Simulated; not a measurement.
# KSr3: from a trial structure to a relaxed crystal

The calculation used DFT PBE, scalar-relativistic, plane waves, PAW. Cutoff 420 eV, Γ-centred k mesh, Gaussian smearing, no spin polarisation in the final step.

KSr3 was placed on the Na3As structure type (P6_3/mmc, No. 194), with K in place of As, Sr in place of Na, at a guessed volume.

```xyz
8
Lattice="6.7349 0.0000 0.0000 -3.3674 5.8326 0.0000 0.0000 0.0000 11.7660" Properties=species:S:1:pos:R:3 pbc="T T T"
K     0.0000    3.8884    2.9415
K     3.3674    1.9442    8.8245
Sr    0.0000    0.0000    2.9415
Sr    0.0000    0.0000    8.8245
Sr    0.0000    3.8884    6.8631
Sr    3.3674    1.9442    0.9801
Sr    0.0000    3.8884   10.7859
Sr    3.3674    1.9442    4.9029
```

Cell and atoms relax at zero pressure; the relaxation can't lower the symmetry of the start.

Energies over the elements count from the elements' standard structures at the same level, with no empirical corrections.

What does it relax into?

It keeps P6_3/mmc (No. 194). The result has the Na3As structure. Conventional cell: a = 6.854 Å, c = 12.101 Å. K is coordinated by 5 Sr at 3.96–3.99 Å and 6 Sr at 4.46 Å; Sr on Wyckoff site b (2 atoms of the primitive cell) has 3 K at 3.96 Å and 6 Sr at 4.46 Å; around Sr on Wyckoff site f (4 atoms of the primitive cell) lie 1 K at 3.99 Å, 1 Sr at 4.13 Å, 6 Sr at 4.40–4.46 Å and 3 K at 4.46 Å.

```xyz
8
Lattice="6.8536 0.0000 0.0000 -3.4268 5.9354 0.0000 0.0000 0.0000 12.1009" Properties=species:S:1:pos:R:3 pbc="T T T"
K     0.0000    3.9569    3.0252
K     3.4268    1.9785    9.0756
Sr    0.0000    0.0000    3.0252
Sr    0.0000    0.0000    9.0756
Sr    0.0000    3.9569    7.0107
Sr    3.4268    1.9785    0.9603
Sr    0.0000    3.9569   11.1405
Sr    3.4268    1.9785    5.0901
```

What are its volume, energy, density and gap?

The volume per atom is 61.53 Å³. The density is 2.04 g/cm³ and the energy over the elements is 0.22 eV/atom. The gap on the 6×6×4 mesh is 0 eV (a metal).

The final run used a 6×6×4 mesh on its 8-atom cell and 0.10 eV smearing. For metals, differences of a few meV/atom aren't resolved. Symmetry constrained the relaxation, so the result can be a saddle point.

Cost: 3 runs of about 1.6 core-minutes in all, on Intel Xeon 6975P-C (Granite Rapids) (shared hosts).